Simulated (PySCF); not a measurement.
methanethiol (CH4S), SMILES CS. Atoms are numbered in the order given.

```xyz
6

C      0.0198     1.1571     0.0000
S     -0.0868    -0.6628     0.0000
H      0.5214     1.5239     0.8930
H     -1.0064     1.5205     0.0000
H      0.5214     1.5239    -0.8930
H      1.2339    -0.9056     0.0000
```
Charge 0, spin multiplicity 1.

The structure is a stationary point at B3LYP-D3(BJ)/def2-TZVP.

All values below come from PySCF with PBE/def2-TZVPD.

Atomic charges (e):

```json
[
 {"atom": "C1", "meta-Löwdin": "-0.41", "IAO": "___"},
 {"atom": "S2", "meta-Löwdin": "-0.09", "IAO": "___"},
 {"atom": "H3", "meta-Löwdin": "0.13", "IAO": "___"},
 {"atom": "H4", "meta-Löwdin": "0.14", "IAO": "___"},
 {"atom": "H5", "meta-Löwdin": "0.13", "IAO": "___"},
 {"atom": "H6", "meta-Löwdin": "0.09", "IAO": "___"}
]
```

Problem. Some entries are withheld; supply them. (The exact figures need the calculation; the answer reports its results.)

Solution. 
- C1, IAO: -0.52
- S2, IAO: -0.07
- H3, IAO: 0.16
- H4, IAO: 0.17
- H5, IAO: 0.16
- H6, IAO: 0.09
